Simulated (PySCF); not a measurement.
Molecule: `COC(C)(C)C`, C$_{5}$H$_{12}$O.

Cartesian coordinates in Å; atom numbers follow the order of the lines, from 1:
```xyz
18

C     2.057    0.416    0.351
O     0.764    0.521    0.886
C    -0.323    0.015    0.109
C    -0.192   -1.494   -0.139
C    -1.552    0.289    0.980
C    -0.462    0.757   -1.228
H     2.357   -0.624    0.186
H     2.716    0.856    1.099
H     2.167    0.973   -0.586
H    -1.117   -1.876   -0.562
H     0.615   -1.714   -0.834
H     0.003   -2.008    0.799
H    -1.444   -0.221    1.934
H    -2.456   -0.058    0.488
H    -1.634    1.355    1.171
H     0.351    0.508   -1.906
H    -0.459    1.831   -1.056
H    -1.399    0.480   -1.703
```

Frames of a GFN2-xTB Langevin trajectory at 400 K; GIAO PBE0/pcSseg-1 shieldings in PySCF 2.14.0 with density-fitted response routines, gas phase, non-relativistic; equivalent atoms averaged within each frame.

Chemical shifts δ = σref − σ; ¹³C (σref 186.93) and ¹H (σref 31.72) vs TMS; ¹⁷O (σref 336.08) against H2O, all at this level. The references are static minima.

Question: How do the shifts (ppm) fluctuate along the trajectory?

Answer: 
```tsv
time (fs)	C3	C1	C4/C5/C6	O2	H7/H8/H9	H10/H11/H12/H13/H14/H15/H16/H17/H18
optimised geometry	74.7	51.6	28.8	59.3	3.45	1.20
250	76.8	52.8	28.6	110.9	3.35	1.33
425	71.9	52.0	29.9	48.4	3.77	1.40
625	81.8	52.4	31.8	76.5	3.64	1.76
800	81.3	52.6	29.0	72.1	3.61	1.33
1000	88.9	53.4	32.4	71.8	3.14	1.75
mean of frames	80.1	52.6	30.3	75.9	3.50	1.52
standard deviation	6.3	0.5	1.7	22.4	0.25	0.22
```

5 frames give an uncertainty of the mean of about the standard deviation over 2.2 at best, since frames this close in time may not be independent; classical motion lacks zero-point vibration, and the reference would need the same averaging.

Run times: 6 timed runs behind this (PBE0/pcSseg-1 NMR shielding; inputs of 18 atoms) took 21 to 43 s of wall time each (median 42 s), on one thread of AMD EPYC (where recorded). Some hosts were shared with other jobs, which can slow a run.
